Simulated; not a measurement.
Results of PBEsol (PAW) for cubic perovskite SrTiO3 (cubic form, which distorts at low temperature).

Numerical settings: plane-wave cutoff 560 eV, 6×6×6 k mesh, perturbation theory, no spin polarisation, scalar-relativistic PAW data made under PBE.

The cell has the measured lattice parameters. Conventional cell: a = 3.9050 Å, b = 3.9050 Å, c = 3.9050 Å, α = 90.00°, β = 90.00°, γ = 90.00°.

```yaml
crystal:
  lattice:
    - [3.90500, 0.00000, 0.00000]
    - [0.00000, 3.90500, 0.00000]
    - [0.00000, 0.00000, 3.90500]
  atoms:
    - { symbol: Sr, position: [0.00000, 0.00000, 0.00000] }
    - { symbol: Ti, position: [0.50000, 0.50000, 0.50000] }
    - { symbol: O, position: [0.50000, 0.00000, 0.50000] }
    - { symbol: O, position: [0.00000, 0.50000, 0.50000] }
    - { symbol: O, position: [0.50000, 0.50000, 0.00000] }
```

Harmonic phonon frequencies (cm⁻¹; i marks an imaginary mode; at Γ without the LO shift):

```tsv
q point	frequencies
Γ	112i 112i 112i 0 0 0 149 149 149 227 227 227 522 522 522
X	73 73 98 98 157 157 160 268 272 310 310 492 492 525 736
M	4 93 98 105 105 254 254 316 316 448 451 467 467 487 785
R	79i 79i 79i 125 125 125 424 424 424 424 424 424 455 455 819
```

Imaginary modes appear, so the structure is dynamically unstable at this level.

Note: the run finds imaginary modes at Γ (polar, 112i cm⁻¹) and at R (octahedral tilts, 79i cm⁻¹, the kind of distortion seen at low temperature), so the cell is a saddle point at this level; the cell isn't this level's own, so it is under some stress, which shifts stiffness and frequencies.
